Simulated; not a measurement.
The multiplicity was assumed; other spin states weren't computed.

B3LYP has the VWN-RPA correlation part, as in Gaussian. 

**CuH18N6 (charge +2) (charge 2, multiplicity 2)**

Calculation: B3LYP-D3(BJ)/def2-TZVP // PBE-D3(BJ)/def2-SVP.

| Quantity | Result |
|---|---|
| highest occupied spin orbital | -14.62 eV |
| charge on the central atom (Mulliken) | 0.45 e |
| total energy | -53869.86 eV |
| cost | very roughly 80 core-seconds |

```xyz
25

Cu    -0.0129     0.0014    -0.0054
N      2.4996    -0.0118     0.0529
H      2.9348     0.8374     0.4494
H      2.9094    -0.7712     0.6214
H      2.9836    -0.1170    -0.8539
N      0.0657     2.1097    -0.0383
H      0.3959     2.5346     0.8426
H      0.7092     2.4669    -0.7622
H     -0.8476     2.5513    -0.2310
N     -0.0731     0.0234     2.1010
H      0.8601     0.1318     2.5290
H     -0.6479     0.7929     2.4787
H     -0.4725    -0.8318     2.5182
N     -2.5001    -0.0139     0.0144
H     -2.9498     0.8549     0.3471
H     -2.9553    -0.1766    -0.8987
H     -2.9228    -0.7376     0.6188
N      0.0585    -2.1065    -0.0197
H      0.4250    -2.5222     0.8508
H     -0.8648    -2.5442    -0.1678
H      0.6686    -2.4766    -0.7653
N     -0.0580     0.0002    -2.1143
H      0.8817     0.0403    -2.5399
H     -0.5097    -0.8354    -2.5181
H     -0.5773     0.7996    -2.5100
```
Charge +2, spin multiplicity 2.
